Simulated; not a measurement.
Input file for the program: R-CCSD(T)/aug-cc-pVDZ on CH4O (SMILES CO) with ghost functions, monomers drawn apart or pushed together.

Input:
```yaml
crystal:
  periodic: [false, false, false]
  atoms:
    - {symbol: C, position_ang: [-0.18959984, -0.35027155, 0.18298513]}
    - {symbol: O, position_ang: [0.48929812, -0.80551941, 1.35222821]}
    - {symbol: H, position_ang: [-0.90401098, 0.44544238, 0.41406080]}
    - {symbol: H, position_ang: [-0.72878482, -1.20179257, -0.22782492]}
    - {symbol: H, position_ang: [0.51964067, 0.01102285, -0.56553982]}
    - {symbol: H, position_ang: [0.93739835, -0.05470029, 1.77985290]}
basis:
  gaussian:
    orbitals: aug-cc-pVDZ
    ghost_atoms:
      - {symbol: O, position_ang: [0.80158856, 0.93962706, 3.81515543]}
      - {symbol: C, position_ang: [-0.00881060, 0.30549892, 4.45244945]}
      - {symbol: O, position_ang: [-0.66454499, -0.76220584, 4.02694806]}
      - {symbol: H, position_ang: [-0.29282501, 0.55899009, 5.48158370]}
      - {symbol: H, position_ang: [-0.37617898, -0.95349429, 3.09072919]}
magnetization: {spin_polarized: false}
correlation: {method: ccsd_t, electrons: outside_noble_gas}
scf: {lower_state_search: off}
```

The head of its log:

```
WARN dft: RAYON_NUM_THREADS=2 ignored (pool sized by the plan → 2); use --threads N
Functional definition: HF
these checks for a lower state are left out or cut short: stability, starts, cluster_reference, orbital_swaps, neighbouring_geometries, increment
integrals: 0.50 GiB planned
1343 factors; integrals over basis functions are off by at most 1.1e-3 eV
mean field: 0.41 GiB planned
mean field evaluation 1: about -3129.0531 eV, gradient 3.0e1 eV
mean field evaluation 2: about -3129.0533 eV, gradient 3.0e1 eV
mean field evaluation 4: about -3130.9528 eV, gradient 2.7e0 eV
mean field evaluation 8: about -3130.9745 eV, gradient 1.1e-4 eV
mean field -3130.97446537 eV, -115.0611893517 hartree, gradient 1.3e-6 eV, S^2 0.000000; 0 other end points of the search recorded, 0 dependent functions left out
2 core orbitals not correlated
reference -3130.97446537 eV, -115.0611893517 hartree; 7, 7 occupied and 160, 160 virtual orbitals, 1343 factors
```

**Question.** Give the final energy of this run.

**Answer.** -115.4565 hartree (reference determinant -115.0612, T1 diagnostic 0.011).
